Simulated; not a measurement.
A nudged elastic band was laid between two geometries of H3N + H4OSi (10 atoms, charge 0, multiplicity 1).

The calculation used RKS PBE-D4/def2-SVP.

* movable images: 5
* climbing image: yes
* spring: 5.0 eV/Å²
* optimiser: quadratic models (default)
* start path: through a guess of the saddle point
* force threshold: 0.05 eV/Å
* iteration limit: 60
* end points: relaxed

Image 0:

```xyz
10
Properties=species:S:1:pos:R:3
Si -0.210 0.242 0.015
O -0.173 0.188 1.704
H -1.045 0.240 2.134
H 1.204 0.435 -0.435
H -1.047 1.406 -0.453
H -0.786 -1.007 -0.603
N 1.540 -2.393 1.347
H 0.904 -2.766 0.630
H 2.262 -1.877 0.826
H 0.999 -1.669 1.843
```

Image 6:

```xyz
10
Properties=species:S:1:pos:R:3
Si 0.376 -0.323 -0.387
O -0.492 -0.215 2.658
H -1.316 -0.719 2.523
H 0.845 -0.438 -1.821
H 0.648 1.072 0.081
H -1.086 -0.665 -0.372
N 1.198 -1.440 0.720
H 1.112 -2.439 0.498
H 2.189 -1.236 0.894
H 0.175 -0.798 2.215
```

**Question.** Which bonds break or form, and what moves?

**Answer.** Bonds broken: Si1–O2, N7–H10. Bonds formed: Si1–N7, O2–H10. H3N + H4OSi becomes H2O + H5NSi.

**Question.** What energy profile does the band end with?

**Answer.** The forces met the threshold. The highest image is number 3 of 0 to 6, 22.4 kcal/mol above the first end and 17.4 kcal/mol above the last; the last end lies 5.1 kcal/mol above the first. A vibrational analysis at the climbing image gives one clearly imaginary mode, 794i cm⁻¹: a first-order saddle point. The orbitals stay closed-shell, which can raise the energy where a bond breaks towards radicals; this wasn't checked here.

| image | path coordinate (Å) | energy (kcal/mol) | Si1–O2 (Å) | N7–H10 (Å) | Si1–N7 (Å) |
| --- | --- | --- | --- | --- | --- |
| 0 | 0.00 | 0.0 | 1.69 | 1.03 | 3.43 |
| 1 | 1.32 | 1.7 | 1.69 | 1.03 | 3.45 |
| 2 | 2.64 | 13.2 | 1.77 | 1.03 | 2.19 |
| 3 | 3.95 | 22.4 | 2.01 | 1.21 | 1.95 |
| 4 | 4.44 | 13.4 | 2.33 | 1.57 | 1.85 |
| 5 | 4.93 | 6.3 | 2.80 | 1.81 | 1.79 |
| 6 | 5.42 | 5.1 | 3.17 | 1.92 | 1.77 |

**Question.** What is the geometry of the highest image?

**Answer.** 
```xyz
10
Properties=species:S:1:pos:R:3
Si 0.118 -0.243 0.012
O -0.449 -0.235 1.936
H -1.348 -0.593 2.054
H 0.767 -0.574 -1.347
H 0.497 1.207 0.128
H -1.299 -0.643 -0.353
N 1.290 -1.448 0.997
H 1.276 -2.421 0.664
H 2.271 -1.140 1.042
H 0.526 -1.111 1.876
```

**Question.** What are the harmonic wavenumbers there?

**Answer.** 794i, 224, 246, 438, 480, 519, 562, 649, 724, 735, 809, 857, 993, 1027, 1081, 1450, 1556, 1851, 1956, 2078, 2160, 3422, 3517, 3725 cm⁻¹.

The run took 4.5 min on 1 thread of Arm Neoverse N1 (shared host), peak memory 0.11 GiB.
